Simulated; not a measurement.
## Rutile MgF₂: smallest direct gap on the k points sampled by level of theory

No measured value is used here.

```tsv
level (code)	value (eV)
LDA	6.80
BLYP	7.26
PBE	7.15
PBEsol	6.96
r²SCAN	8.06
HSE06	9.46
PBE0	10.22
Hartree–Fock	19.84
G0W0@PBE	11.99
```

Computed values are for a static lattice.  Values are at the measured cell (atoms relaxed with PBEsol). Cutoffs and k meshes differ between the levels. The program's density-functional and Hartree–Fock values are scalar-relativistic unless marked +SOC, with PAW data made under PBE.

The program is a code for electronic structure.
